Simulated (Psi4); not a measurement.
# NO+ (nitrosonium): M06-L/aug-cc-pVTZ, part 2 of 2

Psi4 1.11.

## (3) The distorted shape: the energy at M06-L/aug-cc-pVTZ

File no.xyz:

```xyz
2
NO
N      0.000000     0.000000    -0.159480
O      0.000000     0.000000     1.063220
```

File calc.py:

```python
import psi4

psi4.set_memory('1600 MB')
psi4.set_num_threads(1)
psi4.set_output_file('psi4.out', False)

with open('no.xyz') as f:
    atoms = ''.join(f.readlines()[2:])
molecule = psi4.geometry('1 1\n' + atoms + 'symmetry c1')

options = {'puream': True, 'e_convergence': 1e-09, 'd_convergence': 1e-08, 'scf_type': 'pk', 'dft_radial_points': 99, 'dft_spherical_points': 590}
psi4.set_options(options)

e_tot, wfn = psi4.energy("m06-l/aug-cc-pVTZ", molecule=molecule, return_wfn=True)
psi4.oeprop(wfn, "WIBERG_LOWDIN_INDICES", "LOWDIN_CHARGES", "MAYER_INDICES", title="M06-L")
print('E =', round(e_tot, 9))
for k, v in sorted(psi4.core.scalar_variables().items()):
    print(f'{k:45s} {v:18.10f}')
```

Command:

```
python calc.py
```

psi4.out:

```text
Psi4 1.11 release

   => Loading Basis Set <=

    Name: AUG-CC-PVTZ
    Role: ORBITAL
    Keyword: BASIS

         ---------------------------------------------------------
                                   SCF
                              RKS Reference
                        1 Threads,   1525 MiB Core
         ---------------------------------------------------------

  ==> Geometry <==

    Molecular point group: c1
    Full point group: C_inf_v

    Geometry (in Angstrom), charge = 1, multiplicity = 1:

       Center              X                  Y                   Z               Mass
    ------------   -----------------  -----------------  -----------------  -----------------
         N            0.000000000000     0.000000000000    -0.651943113603    14.003074004430
         O            0.000000000000     0.000000000000     0.570756886397    15.994914619570

  Running in c1 symmetry.

  Rotational constants: A = ************  B =      1.51023  C =      1.51023 [cm^-1]
  Rotational constants: A = ************  B =  45275.59859  C =  45275.59859 [MHz]
  Nuclear repulsion =   24.236463398642350

  Charge       = 1
  Multiplicity = 1
  Electrons    = 14
  Nalpha       = 7
  Nbeta        = 7

  ==> Algorithm <==

  SCF Algorithm Type is PK.
  DIIS enabled.
  MOM disabled.
  Fractional occupation disabled.
  Guess Type is SAD.
  Energy threshold   = 1.00e-09
  Density threshold  = 1.00e-08
  Integral threshold = 1.00e-12

  ==> Primary Basis <==

  Basis Set: AUG-CC-PVTZ
    Blend: AUG-CC-PVTZ
    Number of shells: 28
    Number of basis functions: 92
    Number of Cartesian functions: 110
    Spherical Harmonics?: true
    Max angular momentum: 3

  ==> DFT Potential <==

   => LibXC <=

    Version 7.1.2

   => Composite Functional: M06-L <=

    M06-L Meta-GGA XC Functional

    Deriv               =              1
    GGA                 =           TRUE
    Meta                =           TRUE

    Exchange Hybrid     =          FALSE
    MP2 Hybrid          =          FALSE

   => Exchange Functionals <=

    1.0000   XC_MGGA_X_M06_L

   => Correlation Functionals <=

    1.0000   XC_MGGA_C_M06_L

   => LibXC Density Thresholds  <==

    XC_MGGA_C_M06_L:  1.00E-12
    XC_MGGA_X_M06_L:  1.00E-15

   => Molecular Quadrature <=

    Radial Scheme          =       TREUTLER
    Pruning Scheme         =           NONE
    Nuclear Scheme         =       TREUTLER

    Blocking Scheme        =         OCTREE
    BS radius alpha        =              1
    Pruning alpha          =              1
    Radial Points          =             99
    Spherical Points       =            590
    Total Points           =         115284
    Total Blocks           =            934
    Max Points             =            255
    Max Functions          =             92
    Weights Tolerance      =       1.00E-15

  ==> Integral Setup <==

  Using in-core PK algorithm.
   Calculation information:
      Number of atoms:                   2
      Number of AO shells:              28
      Number of primitives:             60
      Number of atomic orbitals:       110
      Number of basis functions:        92

      Integral cutoff                 1.00e-12
      Number of threads:                 1

  Performing in-core PK
  Using 18305562 doubles for integral storage.
  We computed 82621 shell quartets total.
  Whereas there are 82621 unique shell quartets.

  ==> DiskJK: Disk-Based J/K Matrices <==

    J tasked:                  Yes
    K tasked:                   No
    wK tasked:                  No
    Memory [MiB]:              546
    Schwarz Cutoff:          1E-12

  Cached 50.0% of DFT collocation blocks in 0.358 [GiB].

  Minimum eigenvalue in the overlap matrix is 3.3925598783E-04.
  Reciprocal condition number of the overlap matrix is 6.9845287889E-05.
    Using symmetric orthogonalization.

  ==> Pre-Iterations <==

  SCF Guess: Superposition of Atomic Densities via on-the-fly atomic UHF (no occupation information).

   -------------------------
    Irrep   Nso     Nmo
   -------------------------
     A         92      92
   -------------------------
    Total      92      92
   -------------------------

  ==> Iterations <==

                        Total Energy        Delta E     RMS |[F,P]|

   @RKS iter SAD:  -129.41986977927607   -1.29420e+02   0.00000e+00
   @RKS iter   1:  -129.50981957499459   -8.99498e-02   1.84879e-03 ADIIS/DIIS
   @RKS iter   2:  -129.41457356446799    9.52460e-02   6.20771e-03 ADIIS/DIIS
   @RKS iter   3:  -129.52073158366395   -1.06158e-01   1.35775e-03 ADIIS/DIIS
   @RKS iter   4:  -129.52573056458715   -4.99898e-03   1.18217e-04 ADIIS/DIIS
   @RKS iter   5:  -129.52577354341398   -4.29788e-05   3.35524e-05 DIIS
   @RKS iter   6:  -129.52577689269674   -3.34928e-06   7.12645e-06 DIIS
   @RKS iter   7:  -129.52577704922464   -1.56528e-07   2.35360e-07 DIIS
   @RKS iter   8:  -129.52577704936868   -1.44041e-10   7.82375e-08 DIIS
   @RKS iter   9:  -129.52577704938767   -1.89857e-11   1.00732e-08 DIIS
   @RKS iter  10:  -129.52577704938810   -4.26326e-13   1.31281e-09 DIIS
  Energy and wave function converged.

  ==> Post-Iterations <==

   Electrons on quadrature grid:
      Ntotal   =   13.9999999919 ; deviation = -8.126e-09

    Orbital Energies [Eh]
    ---------------------

    Doubly Occupied:

       1A    -19.592363     2A    -14.830007     3A     -1.596289
       4A     -1.078376     5A     -0.867176     6A     -0.867176
       7A     -0.848209

    Virtual:

       8A     -0.577589     9A     -0.577589    10A     -0.179818
      11A     -0.156722    12A     -0.119606    13A     -0.119606
      14A     -0.086712    15A     -0.058200    16A     -0.037350
      17A     -0.037350    18A      0.069965    19A      0.071332
      20A      0.071336    21A      0.211879    22A      0.211879
      23A      0.222158    24A      0.293001    25A      0.293001
      26A      0.320713    27A      0.343907    28A      0.343909
      29A      0.372381    30A      0.410776    31A      0.410776
      32A      0.579804    33A      0.645717    34A      0.645717
      35A      0.871869    36A      0.878928    37A      0.878930
      38A      0.954457    39A      0.954457    40A      1.013015
      41A      1.013015    42A      1.100859    43A      1.124718
      44A      1.124719    45A      1.346653    46A      1.346653
      47A      1.412144    48A      1.557986    49A      1.557987
      50A      1.565476    51A      1.565476    52A      1.779077
      53A      1.873956    54A      1.873956    55A      2.007671
      56A      2.041173    57A      2.041173    58A      2.042783
      59A      2.042783    60A      2.669350    61A      2.999615
      62A      2.999615    63A      3.214856    64A      3.683504
      65A      3.683504    66A      4.120952    67A      4.120953
      68A      4.172213    69A      4.172213    70A      4.263906
      71A      4.274890    72A      4.274899    73A      4.282390
      74A      4.282390    75A      4.519000    76A      4.617904
      77A      4.836473    78A      4.836473    79A      5.736935
      80A      5.736935    81A      5.983261    82A      5.983265
      83A      6.150519    84A      6.150538    85A      6.431890
      86A      6.431890    87A      6.553298    88A      6.628716
      89A      6.628716    90A      6.764562    91A     11.234692
      92A     12.846610

    Final Occupation by Irrep:
              A
    DOCC [     7 ]
    NA   [     7 ]
    NB   [     7 ]

  @RKS Final Energy:  -129.52577704938810

   => Energetics <=

    Nuclear Repulsion Energy =             24.2364633986423499
    One-Electron Energy =                -218.5239730052755931
    Two-Electron Energy =                  79.5974233901143862
    DFT Exchange-Correlation Energy =     -14.8356908328692398
    Empirical Dispersion Energy =           0.0000000000000000
    VV10 Nonlocal Energy =                  0.0000000000000000
    Total Energy =                       -129.5257770493880969

Computation Completed

Properties will be evaluated at   0.000000,   0.000000,   0.000000 [a0]

Properties computed using the SCF density matrix

 Multipole Moments:

 ------------------------------------------------------------------------------------
     Multipole            Electronic (a.u.)      Nuclear  (a.u.)        Total (a.u.)
 ------------------------------------------------------------------------------------

 L = 1.  Multiply by 2.5417464519 to convert [e a0] to [Debye]
 Dipole X            :         -0.0000000            0.0000000           -0.0000000
 Dipole Y            :         -0.0000000            0.0000000           -0.0000000
 Dipole Z            :         -0.2668862            0.0046361           -0.2622501
 Magnitude           :                                                    0.2622501

 ------------------------------------------------------------------------------------

	total time  =          6 seconds =       0.10 minutes

Properties will be evaluated at   0.000000,   0.000000,   0.000000 [a0]

Properties computed using the M06-L density matrix

  Lowdin Charges: (a.u.)
   Center  Symbol    Alpha    Beta     Spin     Total
       1     N     3.24888  3.24888  0.00000  0.50224
       2     O     3.75112  3.75112  0.00000  0.49776

  Total alpha =  7.00000, Total beta =  7.00000, Total charge =  1.00000

  Mayer Bond Indices:

  Irrep: 1 Size: 2 x 2

                 1                   2

    1     0.00000000000000     2.10855905600355
    2     2.10855905600355     0.00000000000000

  Atomic Valences:

 #  #
 Irrep: 1
      1:    2.108559056003554
      2:    2.108559056003554

  Wiberg Bond Indices using Orthogonal Lowdin Orbitals:

  Irrep: 1 Size: 2 x 2

                 1                   2

    1     0.00000000000000     4.10377473781930
    2     4.10377473781930     0.00000000000000

  Atomic Valences:

 #  #
 Irrep: 1
      1:    4.103774737819305
      2:    4.103774737819305
```

On the terminal:

```text
E = -129.525777049
CURRENT ENERGY                                   -129.5257770494
CURRENT REFERENCE ENERGY                         -129.5257770494
DD SOLVATION ENERGY                                 0.0000000000
DFT FUNCTIONAL TOTAL ENERGY                      -129.5257770494
DFT TOTAL ENERGY                                 -129.5257770494
DFT VV10 ENERGY                                     0.0000000000
DFT XC ENERGY                                     -14.8356908329
GRID ELECTRONS ALPHA                                6.9999999959
GRID ELECTRONS BETA                                 6.9999999959
GRID ELECTRONS TOTAL                               13.9999999919
NUCLEAR REPULSION ENERGY                           24.2364633986
ONE-ELECTRON ENERGY                              -218.5239730053
PCM POLARIZATION ENERGY                             0.0000000000
PE ENERGY                                           0.0000000000
SCF ITERATION ENERGY                             -129.5257770494
SCF ITERATIONS                                     10.0000000000
SCF TOTAL ENERGY                                 -129.5257770494
TWO-ELECTRON ENERGY                                79.5974233901
XC GRID RADIAL POINTS                              99.0000000000
XC GRID SPHERICAL POINTS                          590.0000000000
XC GRID TOTAL POINTS                           115284.0000000000
```

Run time: 7.2 s. Hardware: 1 thread of Intel Xeon 6975P-C (Granite Rapids), shared host; peak memory 0.73 GiB.

## (4) Results

What follows sums up all 2 parts.

Level: M06-L/aug-cc-pVTZ.

```
                                                         quantity          value
                                        first shape: total energy  -129.57928 Eh
                                         first shape: HOMO energy      -23.35 eV
                                         first shape: LUMO energy      -14.10 eV
                                       first shape: HOMO–LUMO gap        9.26 eV
                            first shape: largest force on an atom     0.365 eV/Å
                                    distorted shape: total energy  -129.52578 Eh
                                     distorted shape: HOMO energy      -23.08 eV
                                     distorted shape: LUMO energy      -15.72 eV
                                   distorted shape: HOMO–LUMO gap        7.36 eV
energy change with the N1–O2 bond stretched from 1.063 to 1.223 Å       1.456 eV
```

What this shows: With the N1–O2 bond stretched from 1.063 to 1.223 Å the energy rises by 1.46 eV (140 kJ/mol). The first shape isn't relaxed at this level, so the change isn't measured from a minimum. The largest force (first shape) is 0.36 eV/Å: the shape isn't a stationary point for this species at this level.
